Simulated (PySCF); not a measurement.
Consider 1-pentyne, `C#CCCC` (C5H8). Atom numbers as in the mapped SMILES `[CH:1]#[C:2][CH2:3][CH2:4][CH3:5]`.

Computed at ωB97X-D3(BJ)/ma-def2-TZVP // PBE0-D3(BJ)/def2-SVP with PySCF (density fitting, grid level 2). The prefix ma- adds one diffuse s and one diffuse p function on all atoms but H. ωB97X-D3(BJ) is ωB97X-V with D3(BJ) in place of VV10. Thermal corrections: PBE0-D3(BJ)/def2-SVP frequencies, unscaled, ideal gas at 298.15 K and 1 bar, quasi-RRHO entropy.

**Question.** What are the vertical and the adiabatic ionisation energy for forming the radical cation?

**Answer.** 10.09 eV vertical and 9.81 eV adiabatic, the latter with zero-point energy.

**Question.** Where does the unpaired spin of the relaxed radical cation sit?

**Answer.** C1 (alkyne carbon) 0.57, C2 (alkyne carbon) 0.20, C4 (methylene carbon) 0.12 (intrinsic atomic orbital populations).

**Question.** What oxidation potential follows in acetonitrile (IEF-PCM), given that Fc+/Fc comes at 4.54 V absolute with this functional and basis?

**Answer.** In the gas phase ΔG of oxidation is 9.789 eV, and solvation is -14.4 kJ/mol for the parent and -234.6 kJ/mol for the product, so the absolute potential is 7.51 V, or 2.96 V against Fc+/Fc. Fc+/Fc in acetonitrile, 4.54 V, is ωB97X-D3(BJ)/ma-def2-TZVP on PBE0-D3(BJ)/def2-SVP structures with GFN2-xTB thermal terms. Benchmark calculations put it near 5.0 V in acetonitrile and DMSO, so it is about 0.5 V low, and the value against it can read up to that much too high. The solvent is electrostatics only, on gas-phase structures; the absolute scale refers to an electron at rest in vacuum.

**Question.** How far is −ε(HOMO) from the vertical value by ΔSCF?

**Answer.** −ε(HOMO) = 10.09 eV, which is 0.00 eV below the ΔSCF value.

Differences come from unrounded values, so a last digit can differ from that of the printed terms.

Time and hardware: the PySCF run behind this (13 atoms in its input) needed 13 min of wall time on one thread of Arm Neoverse V1, with a peak memory of 0.81 GiB. The host was shared with other jobs, which can slow a run.
